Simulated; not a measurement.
The same path of ClH3Si + H2 (7 atoms, charge 0, multiplicity 1) was run twice with different band settings. Lost on the way: Si1–Cl2, H6–H7. Made: Si1–H6, Cl2–H7.

All numbers below come from RKS PBE-D4/def2-SVP.

Relaxed end points:

```xyz
7
Properties=species:S:1:pos:R:3
Si 0.462 0.000 -0.041
Cl 0.491 0.000 2.043
H 1.878 0.000 -0.537
H -0.250 1.231 -0.519
H -0.250 -1.231 -0.519
H -3.037 0.000 1.110
H -2.402 0.000 1.544
```

```xyz
7
Properties=species:S:1:pos:R:3
Si -0.317 0.000 -0.548
Cl -0.382 0.000 3.445
H 0.949 0.000 0.257
H -0.390 1.231 -1.404
H -0.390 -1.231 -1.404
H -1.499 0.000 0.390
H -1.077 0.000 2.347
```

Common settings: movable images 5; climbing image yes; spring 5.0 eV/Å²; optimiser quadratic models (default); force threshold 0.05 eV/Å; iteration limit 60; end points relaxed.

| run | start path |
| --- | --- |
| 1 | through a guess of the saddle point |
| 2 | straight line |

(1) What does each run give, and how far can it be trusted?

## Answers

(1) Run 1: converged after 10 iterations, highest image 2.055 eV above the first end. A vibrational analysis at the climbing image gives 2 clearly imaginary modes (952i, 137i cm⁻¹): a point of higher order, so a lower path passes nearby.
Run 2: converged after 12 iterations, highest image 2.055 eV above the first end. Another band between the same ends (5 images) ends at a top of the same energy, where a vibrational analysis finds 2 clearly imaginary modes.
The orbitals stay closed-shell, which can raise the energy where a bond breaks towards radicals; this wasn't checked here.

Wall times: PBE-D4/def2-SVP relaxation (2 runs, 7 atoms), 17 to 19 s each; PBE-D4/def2-SVP vibrational analysis, 21 s; PBE-D4/def2-SVP path search (2 runs, 7 atoms), 63 to 70 s each. They ran on one thread of Arm Neoverse V1. Launch command: `dft run input.yaml --threads 1 --pin off --max-ram 2048MiB --backend cpu --events-out ev --progress --plain --runs-dir out`. Each time covers all that its run computed. The hosts were shared with other jobs. The program was a development build.
